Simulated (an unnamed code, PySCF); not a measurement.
Species: C3H4Cl, charge 0, multiplicity 2. It need not be the lowest isomer of its formula. 
Geometry from a B3LYP-D3(BJ)/def2-TZVP (unnamed code) optimisation:
```xyz
8

C     -2.3826    -0.0094     0.1751
C     -1.0718     0.3901     0.0843
C     -0.0051    -0.4840    -0.0064
Cl     1.6207     0.0630    -0.1183
H     -3.1814     0.7141     0.2440
H     -2.6539    -1.0572     0.1805
H     -0.8454     1.4512     0.0824
H     -0.1145    -1.5585    -0.0133
```
Charge 0, spin multiplicity 2.
Markedly spin-contaminated UHF reference, which strains HF, MP2 and, less, CCSD(T): [CH2]/C=C/Cl.

Quantity: enthalpy of formation at 298 K (from the atomisation energy, B3LYP-D3(BJ)/def2-TZVP harmonic zero-point and thermal terms from PySCF, and the atoms' enthalpies of formation in the G2/97 table; no spin-orbit terms, and no core term in the frozen-core levels), in kcal/mol. Correlated levels leave the core frozen unless marked. UHF or UKS for open shells. No spin-orbit coupling. No relativistic terms. The coupled-cluster limit lacks core correlation, which all-electron functionals hold. CBS(X,Y): correlation extrapolated as X^-3; Hartree-Fock from the larger set. The bracket is a focal-point correction in the basis named.

```
level               program  enthalpy of formation at 298 K (kcal/mol)
------------------  -------  -----------------------------------------
HF/cc-pV(Q+d)Z      unnamed                                      218.8
PBE0/def2-TZVP      unnamed                                       22.6
MP2/6-31G           unnamed                                      146.5
MP2/cc-pV(D+d)Z     unnamed                                       82.5
RI-MP2/cc-pV(Q+d)Z  unnamed                                       34.4
```

Q: Estimate the value at RI-MP2/CBS(aug-cc-pV(T+d)Z,aug-cc-pV(Q+d)Z)+[CCSD(T)-MP2]/aug-cc-pV(T+d)Z as computed with the unnamed code.

A: 34.1 kcal/mol
